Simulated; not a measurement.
Input for the program: R-r2SCAN/def2-TZVPPD on SiH4 (SMILES [SiH4]) with ghost functions, monomers drawn apart or pushed together. Files ending in .json are basis or fitting sets from the Basis Set Exchange.

Input:
```yaml
crystal:
  periodic: [false, false, false]
  atoms:
    - {symbol: Si, position_ang: [-0.26225026, -0.05828708, 0.21814180]}
    - {symbol: H, position_ang: [-0.04980039, 1.27412395, 0.82569890]}
    - {symbol: H, position_ang: [-1.64617342, -0.50909630, 0.48457646]}
    - {symbol: H, position_ang: [0.69436918, -1.02382723, 0.80310152]}
    - {symbol: H, position_ang: [-0.04378069, 0.02655886, -1.24399954]}
basis:
  gaussian:
    orbitals: def2-TZVPPD.json
    ghost_atoms:
      - {symbol: C, position_ang: [1.21966313, 0.33010271, 7.15196064]}
      - {symbol: C, position_ang: [-0.22805233, -0.10971075, 6.95641639]}
      - {symbol: H, position_ang: [1.71588290, 0.49968197, 6.19468951]}
      - {symbol: H, position_ang: [1.79408732, -0.42555755, 7.69141632]}
      - {symbol: H, position_ang: [1.27801495, 1.25912060, 7.72242881]}
      - {symbol: H, position_ang: [-0.80366000, 0.64556448, 6.41753971]}
      - {symbol: H, position_ang: [-0.72486862, -0.27906368, 7.91373687]}
      - {symbol: H, position_ang: [-0.28752640, -1.03973070, 6.38752807]}
hamiltonian:
  xc: {name: r2SCAN}
scf: {lower_state_search: off}
```

What total energy does the run end on?

-291.8543 hartree.
